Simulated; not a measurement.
Stretching the Si1–H2 bond in SiH (multiplicity 2 held). Energies count from the point at 1.530 Å.


R- and RO- levels are restricted; in cc, def2 and unpolarised 6-31G sets they are followed outwards from rest. U- levels take the lowest unrestricted solution at each point, which mixes spins at long bonds. Full CI gives the lowest state of the spin. Levels need not reach the same state.

Correlated levels freeze the cores.

Run with an electronic-structure code (Gaussian orbitals). Each number belongs to the level named beside it.

Energies in kcal/mol.

| R (Å) | RO-HF/cc-pV(D+d)Z | RO-SCS-MP2/cc-pV(D+d)Z | U-SCS-MP2/cc-pV(D+d)Z | U-CCSD/cc-pV(D+d)Z | U-CCSD(T)/cc-pV(D+d)Z | FCI/cc-pV(D+d)Z |
|---|---|---|---|---|---|---|
| 1.224 | 25.9 | 26.1 | 27.7 | 26.4 | 26.5 | 26.5 |
| 1.377 | 4.8 | 5.0 | 5.7 | 5.2 | 5.3 | 5.3 |
| 1.530 | 0.0 | 0.0 | 0.0 | 0.0 | 0.0 | 0.0 |
| 1.683 | 3.9 | 3.5 | 3.5 | 3.2 | 3.1 | 3.0 |
| 1.835 | 12.1 | 11.3 | 11.3 | 10.5 | 10.2 | 10.1 |
| 2.065 | 27.8 | 26.1 | 26.8 | 24.0 | 23.5 | 23.2 |
| 2.294 | 44.2 | 41.3 | 45.5 | 37.5 | 36.7 | 35.9 |
| 2.677 | 69.6 | 63.5 | 59.2 | 54.8 | 53.9 | 52.1 |
| 3.059 | 91.0 | 80.4 | 63.6 | 63.0 | 62.9 | 61.1 |
| 3.518 | 111.6 | 93.6 | 65.2 | 65.9 | 66.2 | 65.4 |
| 4.130 | 132.1 | 100.0 | 65.8 | 66.6 | 67.1 | 66.9 |
| 4.895 | 148.9 | 94.1 | 65.9 | 66.8 | 67.2 | 67.3 |
| 6.118 | 162.7 | 68.4 | 66.0 | 66.8 | 67.3 | 67.4 |

Doubts at one or more of the structures used: a restricted determinant that unrestricted orbitals would lower (RO-HF/cc-pV(D+d)Z, RO-SCS-MP2/cc-pV(D+d)Z); a spin-contaminated determinant (U-SCS-MP2/cc-pV(D+d)Z, U-CCSD/cc-pV(D+d)Z, U-CCSD(T)/cc-pV(D+d)Z); T1 above 0.05 (U-CCSD/cc-pV(D+d)Z, U-CCSD(T)/cc-pV(D+d)Z).

The program is a quantum-chemistry and plane-wave code.
